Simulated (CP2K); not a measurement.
**C2H2FN (fluoroacetonitrile), step by step**

Aim: a structure relaxation (GFN2-xTB), then a short trajectory (GFN2-xTB) of C2H2FN (fluoroacetonitrile). 

The calculation is run with CP2K 2026.2.

4 further runs of the same task are left out: 2 that didn't finish, 2 set aside as unsound or not needed.

## Step 1: The structure to begin with

The species is C2H2FN (6 atoms), meant as a singlet with charge 0. As SMILES, `N#CCF`. The coordinates come from a PBE0-D4/def2-TZVP relaxation. The run starts from this shape.

Bond lengths: N1–C2 1.148 Å, C2–C3 1.461 Å, C3–F4 1.369 Å, C3–H5 1.094 Å, C3–H6 1.094 Å. Angles: N1–C2–C3 178.6°, C2–C3–F4 110.8°, C2–C3–H5 109.3°, C2–C3–H6 109.3°, F4–C3–H5 109.1°, F4–C3–H6 109.1°, H5–C3–H6 109.3°.

## Step 2: A structure relaxation at GFN2-xTB (run 1)

File molecule.xyz:

```xyz
6

N     -1.529900    -1.437900     0.378100
C     -0.705300    -0.665400     0.173900
C      0.326600     0.340600    -0.065100
F      1.299700    -0.150000    -0.893200
H      0.778700     0.627700     0.888400
H     -0.127700     1.220900    -0.528300
```

File gas.inp:

```
&GLOBAL
 PROJECT_NAME gas
 RUN_TYPE GEO_OPT
 PRINT_LEVEL LOW
&END GLOBAL

&MOTION
 &GEO_OPT
  OPTIMIZER LBFGS
  MAX_ITER 100
  MAX_FORCE 4.5E-04
  RMS_FORCE 3.0E-04
 &END GEO_OPT
 ! extra output
 &PRINT
  &TRAJECTORY
   &EACH
    GEO_OPT 1
   &END EACH
  &END TRAJECTORY
  &FORCES ON
   &EACH
    GEO_OPT 1
   &END EACH
  &END FORCES
  &RESTART OFF
  &END RESTART
  &RESTART_HISTORY OFF
  &END RESTART_HISTORY
 &END PRINT
&END MOTION

&FORCE_EVAL
 METHOD QUICKSTEP
 &DFT
  ! Quickstep
  &QS
   METHOD XTB
   EPS_DEFAULT 1.0E-10
   &XTB
    GFN_TYPE TBLITE
    &TBLITE
     METHOD GFN2
    &END TBLITE
    CHECK_ATOMIC_CHARGES F
   &END XTB
  &END QS
  ! no periodic images
  &POISSON
   PERIODIC NONE
   POISSON_SOLVER ANALYTIC
  &END POISSON
  &SCF
   SCF_GUESS ATOMIC
   EPS_SCF 1.0E-07
   MAX_SCF 150
   ADDED_MOS 8
   &DIAGONALIZATION
    ALGORITHM STANDARD
   &END DIAGONALIZATION
   &MIXING
    METHOD DIRECT_P_MIXING
    ALPHA 0.4
   &END MIXING
   &SMEAR ON
    METHOD FERMI_DIRAC
    ELECTRONIC_TEMPERATURE [K] 300
   &END SMEAR
  &END SCF
  &PRINT
   &MOMENTS
    PERIODIC F
    REFERENCE COM
    MAX_MOMENT 1
   &END MOMENTS
   &MULLIKEN OFF
   &END MULLIKEN
   &HIRSHFELD OFF
   &END HIRSHFELD
  &END PRINT
 &END DFT
 ! atoms, cell and kinds
 &SUBSYS
  &CELL
   ABC 12.8 12.7 11.8
   PERIODIC NONE
  &END CELL
  &TOPOLOGY
   COORD_FILE_NAME molecule.xyz
   COORD_FILE_FORMAT XYZ
   &CENTER_COORDINATES
   &END CENTER_COORDINATES
  &END TOPOLOGY
 &END SUBSYS
&END FORCE_EVAL
```

Run with:

```sh
$ OMP_NUM_THREADS=1 cp2k.psmp -i gas.inp > gas.out 2>&1
```

What it wrote:

```text
CP2K| version string:                                       CP2K version 2026.2
[...]
 GLOBAL| Method name                                                        CP2K
[...]
 GLOBAL| Run type                                                        GEO_OPT
[...]
                             - Atoms:                                          6
[...]
                             - Spherical basis functions:                     18
[...]
 Number of electrons:                                                         22
[...]
  *** SCF run converged in    15 steps ***
[...]
 ENERGY| Total FORCE_EVAL ( QS ) energy [hartree]            -12.897298348514335
[...]
 OPT| Step number                                                              1
[...]
 OPT| Total energy [hartree]                                      -12.8974536652
[...]
 OPT| Step number                                                              5
[...]
 OPT| Total energy [hartree]                                      -12.8976609541
[...]
 OPT| Step number                                                              6
[...]
 OPT| Total energy [hartree]                                      -12.8976620744
[...]
 ***                    GEOMETRY OPTIMIZATION COMPLETED                      ***
[...]
  *** SCF run converged in     1 steps ***
[...]
  Fermi energy:                                                -0.28251431648873
[...]
 TB_DIPOLE| Moment [Debye]         -0.05063485       1.99771935       0.86891577
 TB_DIPOLE| Derivative [a.u.]       0.00000000       0.00000000       0.00000000
 ENERGY| Total FORCE_EVAL ( QS ) energy [hartree]            -12.897662074449940
[...]
```

Wall time 0.44 s (1 thread of Arm Neoverse V1, shared host).

Step by step:

```
step  energy from the first frame kept (eV)  largest force (eV/Å)
   1                                 0.0000                0.4472
   2                                -0.0015                0.3145
   3                                -0.0042                0.0961
   4                                -0.0048                0.1094
   5                                -0.0056                0.0446
   6                                -0.0057                0.0212
   7                                -0.0057                0.0212
```

After the run. Bond lengths: N1–C2 1.141 Å, C2–C3 1.450 Å, C3–F4 1.369 Å, C3–H5 1.098 Å, C3–H6 1.098 Å. Angles: N1–C2–C3 179.5°, C2–C3–F4 111.4°, C2–C3–H5 109.8°, C2–C3–H6 109.8°, F4–C3–H5 107.7°, F4–C3–H6 107.7°, H5–C3–H6 110.5°.

## Step 3: A short trajectory at GFN2-xTB (NVT dynamics, thermostat NOSE) (run 2)

File molecule.xyz:

```xyz
6

N      4.992884     5.021831     6.276085
C      5.805236     5.799198     6.081789
C      6.831054     6.796016     5.842834
F      7.810652     6.317234     5.015547
H      7.305029     7.076178     6.792701
H      6.387845     7.676443     5.359245
```

File molecule.inp:

```
&FORCE_EVAL
   METHOD QS
   &DFT
      CHARGE 0
      MULTIPLICITY 1
      &QS
         METHOD XTB
         EPS_DEFAULT 1.0E-10
         &XTB
            GFN_TYPE TBLITE
            &TBLITE
               METHOD GFN2
            &END TBLITE
            CHECK_ATOMIC_CHARGES F
         &END XTB
      &END QS
      &POISSON
         PERIODIC NONE
         POISSON_SOLVER ANALYTIC
      &END POISSON
      &SCF
         SCF_GUESS ATOMIC
         EPS_SCF 1.0E-07
         MAX_SCF 150
         ADDED_MOS 8
         &DIAGONALIZATION
            ALGORITHM STANDARD
         &END DIAGONALIZATION
         &MIXING
            METHOD DIRECT_P_MIXING
            ALPHA 0.4
         &END MIXING
         &SMEAR ON
            METHOD FERMI_DIRAC
            ELECTRONIC_TEMPERATURE [K] 300
         &END SMEAR
      &END SCF
      &PRINT
         &MOMENTS
            PERIODIC F
            REFERENCE COM
            MAX_MOMENT 1
         &END MOMENTS
         &MULLIKEN OFF
         &END MULLIKEN
         &HIRSHFELD OFF
         &END HIRSHFELD
      &END PRINT
   &END DFT
   &SUBSYS
      &CELL
         ABC [angstrom] 12.8 12.7 11.8
         PERIODIC NONE
      &END CELL
      &TOPOLOGY
         COORD_FILE_NAME molecule.xyz
         COORD_FILE_FORMAT XYZ
         &CENTER_COORDINATES
         &END CENTER_COORDINATES
      &END TOPOLOGY
   &END SUBSYS
&END FORCE_EVAL

&MOTION
   &MD
      ENSEMBLE NVT
      STEPS 50
      TIMESTEP 1
      TEMPERATURE 800
      &THERMOSTAT
         TYPE NOSE
         REGION GLOBAL
         &NOSE
            LENGTH 3
            TIMECON [fs] 50
         &END NOSE
      &END THERMOSTAT
   &END MD
   &PRINT
      &TRAJECTORY
         &EACH
            MD 1
         &END EACH
      &END TRAJECTORY
      &FORCES ON
         &EACH
            MD 1
         &END EACH
      &END FORCES
      &RESTART OFF
      &END RESTART
      &RESTART_HISTORY OFF
      &END RESTART_HISTORY
   &END PRINT
&END MOTION

&GLOBAL
   PROJECT molecule
   RUN_TYPE MD
   PRINT_LEVEL LOW
   SEED 4003
&END GLOBAL
```

Run with:

```sh
$ OMP_NUM_THREADS=1 cp2k.psmp -i molecule.inp -o molecule.out
```

What it wrote:

```text
CP2K| version string:                                       CP2K version 2026.2
[...]
 GLOBAL| Method name                                                        CP2K
[...]
 GLOBAL| Run type                                                             MD
[...]
                             - Atoms:                                          6
[...]
                             - Spherical basis functions:                     18
[...]
 Number of electrons:                                                         22
[...]
  *** SCF run converged in    15 steps ***
[...]
 ENERGY| Total FORCE_EVAL ( QS ) energy [hartree]            -12.897662074690464
[...]
 MD| Step number                                                               1
[...]
  *** SCF run converged in    11 steps ***
[...]
  Fermi energy:                                                -0.29427671367585
[...]
 TB_DIPOLE| Moment [Debye]         -0.33513242       2.21580891       0.71387866
 TB_DIPOLE| Derivative [a.u.]      -0.00007839      -0.00019416      -0.00006569
 ENERGY| Total FORCE_EVAL ( QS ) energy [hartree]            -12.887956040526756
[...]
 MD| Temperature [K]                             636.681727           490.329818
[...]
```

It took 1.4 s on 1 thread of Arm Neoverse V1, shared host.

The path in brief:

```
step  potential energy change (eV)  largest force (eV/Å)  temperature (K)
   0                        0.0000                0.0212              800
   3                        0.1476                1.9431              546
   6                        0.1848                1.6043              481
   9                        0.3059                3.8812              271
  12                        0.2203                1.8177              438
  15                        0.2980                1.9936              309
  18                        0.2318                1.6428              443
  21                        0.2647                2.3249              404
  24                        0.2035                2.2789              543
  27                        0.2290                2.2139              521
  30                        0.1574                1.5201              678
  33                        0.1785                1.8846              667
  36                        0.2544                1.9499              556
  39                        0.3334                2.1179              422
  42                        0.3901                2.6410              331
  45                        0.2814                1.9540              547
  48                        0.3046                2.3063              542
  50                        0.2641                2.2663              637
```

## Step 4: Outcome

| quantity | value |
| --- | --- |
| run 1, GFN2-xTB: total energy at the end | -12.89766 Eh |
| run 1, GFN2-xTB: dipole moment (from atomic charges alone) | 2.18 D |
| run 2, GFN2-xTB: potential energy of the last frame | -12.88796 Eh |

In words: The dipole (run 1, GFN2-xTB) comes from point charges on the atoms alone, without atomic dipoles, so it is partial. The optimisation (run 1, GFN2-xTB) took 6 steps and changed the energy by -0.010 eV. The run spans only 50 fs, so it is not equilibrated: the temperature averages 534 K over its second half, against 800 K at the start, as kinetic energy flows into the vibrations of a start near a minimum.
